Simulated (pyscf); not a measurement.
Elementary routes open to HO–AsH–OH (SMILES O[AsH]O) + SiH₂ (SMILES [SiH2]) [singlet] in the gas phase (singlet surface):
A. HO–SiH₂–AsH–OH (SMILES O[SiH2][AsH]O) (As–O broken; O–Si, As–Si formed)
B. HO–AsH–O–SiH: (SMILES O[AsH]O[SiH]) [singlet] + H₂ (SMILES [H][H]) (H–O, H–Si broken; O–Si, H–H formed)

Structures and frequencies: ωB97X-D3(BJ)/def2-SVP in PySCF.

### Question
Rank the routes by free-energy barrier at 298 K, lowest first, for ωB97M-D3(BJ)/def2-TZVP energies (ideal gas, 1 atm, RRHO with modes under 100 cm⁻¹ raised to 100, one conformer, R ln 2 for chiral ones without a mode under 150 cm⁻¹).

### Answer
A (0.02 eV), B (0.58 eV)

Route A is the fastest of these, ahead of the next by 0.56 eV. The most stable products are those of A (ΔG = -2.63 eV), so kinetics and thermodynamics agree. At 1200 K A is still the fastest. A: On the reactant side the descent ends in an adduct with a O–Si contact, 0.90 eV under the separated species and 0.15 eV under the saddle at ωB97X-D3(BJ)/def2-TZVP. B: On the reactant side the descent ends in an adduct with a O–Si contact, 0.90 eV under the separated species and 0.94 eV under the saddle at ωB97X-D3(BJ)/def2-TZVP. Only these routes are compared; each barrier is that of the saddle found, and lower ones may exist. Elements up to Kr have no core potential and no relativistic terms here.
